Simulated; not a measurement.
A nudged elastic band was laid between two geometries of AlClH₄ (6 atoms, charge 0, multiplicity 1).

Theory: RKS B3LYP-D4/def2-SVP.

```yaml
movable_images: 5
climbing_image: yes
spring: 5.0 eV/Å²
optimiser: quadratic models (default)
start_path: through a guess of the saddle point
force_threshold: 0.05 eV/Å
iteration_limit: 60
end_points: relaxed
```

First end point:

```xyz
6
Properties=species:S:1:pos:R:3
Al 0.001 0.163 0.014
H -0.004 0.687 1.519
H 1.373 0.123 -0.783
H -1.376 0.047 -0.766
Cl 0.079 -2.397 0.940
H 0.075 -2.003 2.174
```

Last end point:

```xyz
6
Properties=species:S:1:pos:R:3
Al 0.022 -0.610 -0.234
H 0.010 0.252 1.983
H 1.394 0.126 -0.474
H -1.392 0.049 -0.456
Cl 0.082 -2.696 0.171
H 0.033 -0.502 2.107
```

**Question.** Which bonds break or form, and what moves?

**Answer.** Bonds broken: Al1–H2, Cl5–H6. Bonds formed: Al1–Cl5, H2–H6. AlClH4 becomes AlClH2 + H2.

**Question.** What energy profile does the band end with?

**Answer.** The forces met the threshold. The highest image is number 2 of 0 to 6, 0.097 eV above the first end and 1.365 eV above the last; the last end lies 1.268 eV below the first. A vibrational analysis at the climbing image gives one clearly imaginary mode, 433i cm⁻¹: a first-order saddle point. The orbitals stay closed-shell, which can raise the energy where a bond breaks towards radicals; this wasn't checked here.

| image | path coordinate (Å) | energy (eV) | Al1–H2 (Å) | Cl5–H6 (Å) | Al1–Cl5 (Å) |
| --- | --- | --- | --- | --- | --- |
| 0 | 0.00 | 0.000 | 1.59 | 1.29 | 2.72 |
| 1 | 0.55 | 0.043 | 1.60 | 1.30 | 2.71 |
| 2 | 1.11 | 0.097 | 1.65 | 1.40 | 2.56 |
| 3 | 1.49 | -0.228 | 1.77 | 1.71 | 2.37 |
| 4 | 1.88 | -0.922 | 1.99 | 2.08 | 2.21 |
| 5 | 2.27 | -1.214 | 2.21 | 2.48 | 2.14 |
| 6 | 2.65 | -1.268 | 2.38 | 2.93 | 2.13 |

**Question.** What is the geometry of the highest image?

**Answer.** 
```xyz
6
Properties=species:S:1:pos:R:3:forces:R:3
Al 0.008 -0.068 0.033 0.00 -0.01 -0.01
H 0.012 0.141 1.669 0.00 0.00 0.01
H 1.405 0.147 -0.668 0.00 0.00 0.00
H -1.407 0.069 -0.650 0.00 0.00 0.00
Cl 0.080 -2.437 1.002 0.00 0.03 0.01
H 0.051 -1.232 1.712 0.00 -0.02 -0.02
```

**Question.** What are the harmonic wavenumbers there?

**Answer.** 433i, 284, 389, 587, 701, 800, 912, 996, 1596, 1927, 1958, 1972 cm⁻¹.

Run time: 65 s on 1 thread of Arm Neoverse V1, with other jobs on the host, peak memory 0.1 GiB.
